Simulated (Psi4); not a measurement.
# [HO2]− (hydroperoxide(1-)): HF/def2-TZVPPD

What is the energy change on altering one bond length of [HO2]− (hydroperoxide(1-)) at HF/def2-TZVPPD? Input form: a Python script.

Program for the calculation: Psi4 1.11.

**1. The structure to begin with**

[HO2]− has 3 atoms, charge -1, and is taken as a singlet. SMILES: `[O-]O`. The coordinates come from a PBE0-D4/def2-TZVPD relaxation.

Bond lengths: O1–O2 1.479 Å, O2–H3 0.961 Å. Angles: O1–O2–H3 100.1°.

**2. A single-point energy at HF/def2-TZVPPD**

Contents of job.py:

```python
import psi4

psi4.set_memory('1600 MB')
psi4.set_num_threads(1)
psi4.set_output_file('run.log', False)

m = psi4.geometry("""
-1 1
O
O 1 1.479374
H 2 0.960735 1 100.13206
units angstrom
symmetry c1
no_reorient
no_com
""")

psi4.set_options(dict(basis='def2-TZVPPD', puream=True, e_convergence=1e-09, d_convergence=1e-08, scf_type='pk'))

energy_value, wavefunction = psi4.energy('scf', molecule=m, return_wfn=True)
psi4.oeprop(wavefunction, 'MAYER_INDICES', 'WIBERG_LOWDIN_INDICES', 'MULLIKEN_CHARGES')
print(f'scf energy: {energy_value:.10f} Eh')
for k, v in sorted(psi4.core.scalar_variables().items()):
    print(f'{k:45s} {v:18.10f}')
```

On the command line:

```bash
$ python job.py
```

run.log:

```text
[...]
  Running in c1 symmetry.
[...]
  Nuclear repulsion =   29.527073894341395
[...]
  Multiplicity = 1
[...]
  Nalpha       = 9
  Nbeta        = 9
[...]
    Number of basis functions: 97
[...]
   @RHF iter   1:  -150.11165224144850   -9.91834e-01   4.98754e-03 ADIIS/DIIS
[...]
   @RHF iter  13:  -150.22495465836710   -7.75913e-12   5.88972e-09 DIIS
[...]
    Orbital Energies [Eh]
    ---------------------
    Doubly Occupied:
       1A    -20.317863     2A    -20.250108     3A     -1.110847
       4A     -0.820197     5A     -0.393362     6A     -0.290472
       7A     -0.258978     8A     -0.136492     9A     -0.109500
[...]
  @RHF Final Energy:  -150.22495465836710
   => Energetics <=
    Nuclear Repulsion Energy =             29.5270738943413953
    One-Electron Energy =                -272.1284169118564478
    Two-Electron Energy =                  92.3763883591479811
    Total Energy =                       -150.2249546583670963
[...]
 Multipole Moments:
 ------------------------------------------------------------------------------------
     Multipole            Electronic (a.u.)      Nuclear  (a.u.)        Total (a.u.)
 ------------------------------------------------------------------------------------
 L = 1.  Multiply by 2.5417464519 to convert [e a0] to [Debye]
 Dipole X            :         -0.2658530            0.8592570            0.5934040
 Dipole Y            :          0.0913985           -0.8255909           -0.7341924
 Dipole Z            :         -0.0000000            0.0000000           -0.0000000
 Magnitude           :                                                    0.9440163
[...]
  Mulliken Charges: (a.u.)
   Center  Symbol    Alpha    Beta     Spin     Total
       1     O     4.37658  4.37658  0.00000 -0.75316
       2     O     4.19354  4.19354  0.00000 -0.38708
       3     H     0.42988  0.42988  0.00000  0.14024
   Total alpha =  9.00000, Total beta =  9.00000, Total charge = -1.00000
  Mayer Bond Indices:
[...]
```

On the terminal:

```text
scf energy: -150.2249546584 Eh
CURRENT ENERGY                                   -150.2249546584
CURRENT REFERENCE ENERGY                         -150.2249546584
DD SOLVATION ENERGY                                 0.0000000000
HF KINETIC ENERGY                                 150.1127894939
HF POTENTIAL ENERGY                              -300.3377441523
HF TOTAL ENERGY                                  -150.2249546584
HF VIRIAL RATIO                                     2.0007472059
NUCLEAR REPULSION ENERGY                           29.5270738943
ONE-ELECTRON ENERGY                              -272.1284169119
PCM POLARIZATION ENERGY                             0.0000000000
PE ENERGY                                           0.0000000000
SCF ITERATION ENERGY                             -150.2249546584
SCF ITERATIONS                                     13.0000000000
SCF TOTAL ENERGY                                 -150.2249546584
TWO-ELECTRON ENERGY                                92.3763883591
```

It took 6 s on 1 thread of AMD EPYC 7R43 (Zen 3), shared host; peak memory 0.36 GiB.

**3. The distorted shape, same level**

Contents of ho2.py:

```python
import psi4

psi4.set_memory(1600000000)
psi4.set_num_threads(1)
psi4.set_output_file('ho2.out', False)

m = psi4.geometry("""
-1 1
O     -0.392411     1.467044    -0.050853
O     -0.242260    -0.445880    -0.180750
H      0.600030    -0.579720     0.261570
symmetry c1
no_reorient
no_com
""")

psi4.set_options({
    'basis': 'def2-TZVPPD',
    'puream': True,
    'e_convergence': 1e-09,
    'd_convergence': 1e-08,
    'scf_type': 'pk',
})

energy_value, wavefunction = psi4.energy("scf", return_wfn=True)
print(f'scf energy: {energy_value:.10f} Eh')
```

On the command line:

```bash
$ python ho2.py
```

ho2.out:

```text
[...]
  Running in c1 symmetry.
[...]
  Nuclear repulsion =   23.860121011768914
[...]
  Multiplicity = 1
[...]
  Nalpha       = 9
  Nbeta        = 9
[...]
    Number of basis functions: 97
[...]
   @RHF iter   1:  -150.07510052346214   -1.35983e+00   4.53030e-03 DIIS/ADIIS
[...]
   @RHF iter  15:  -150.18220143899384   -3.06954e-12   3.69058e-09 DIIS
[...]
    Orbital Energies [Eh]
    ---------------------
    Doubly Occupied:
       1A    -20.350025     2A    -20.286707     3A     -1.012475
       4A     -0.905478     5A     -0.344345     6A     -0.253515
       7A     -0.230088     8A     -0.186045     9A     -0.180917
[...]
  @RHF Final Energy:  -150.18220143899384
   => Energetics <=
    Nuclear Repulsion Energy =             23.8601210117689142
    One-Electron Energy =                -260.5854570740425515
    Two-Electron Energy =                  86.5431346232797694
    Total Energy =                       -150.1822014389938715
[...]
 Multipole Moments:
 ------------------------------------------------------------------------------------
     Multipole            Electronic (a.u.)      Nuclear  (a.u.)        Total (a.u.)
 ------------------------------------------------------------------------------------
 L = 1.  Multiply by 2.5417464519 to convert [e a0] to [Debye]
 Dipole X            :          9.4796828           -8.4609426            1.0187402
 Dipole Y            :        -15.1538811           14.3422503           -0.8116308
 Dipole Z            :          3.4702246           -3.0070343            0.4631904
 Magnitude           :                                                    1.3824332
[...]
```

Standard output:

```text
scf energy: -150.1822014390 Eh
```

Run time: 6.3 s. Hardware: 1 thread of AMD EPYC 7R43 (Zen 3), shared host; peak memory 0.36 GiB.

**4. Outcome**

Level: HF/def2-TZVPPD.

| quantity | value |
| --- | --- |
| first shape: total energy | -150.22495 Eh |
| first shape: HOMO energy | -2.98 eV |
| first shape: LUMO energy | 6.27 eV |
| first shape: HOMO–LUMO gap (to an unbound level, set by the basis) | 9.25 eV |
| distorted shape: total energy | -150.18220 Eh |
| distorted shape: HOMO energy | -4.92 eV |
| distorted shape: LUMO energy | 6.19 eV |
| distorted shape: HOMO–LUMO gap (to an unbound level, set by the basis) | 11.12 eV |
| energy change with the O1–O2 bond stretched from 1.479 to 1.923 Å | 1.163 eV |

In words: With the O1–O2 bond stretched from 1.479 to 1.923 Å the energy rises by 1.16 eV (112 kJ/mol). The first shape isn't relaxed at this level, so the change isn't measured from a minimum.
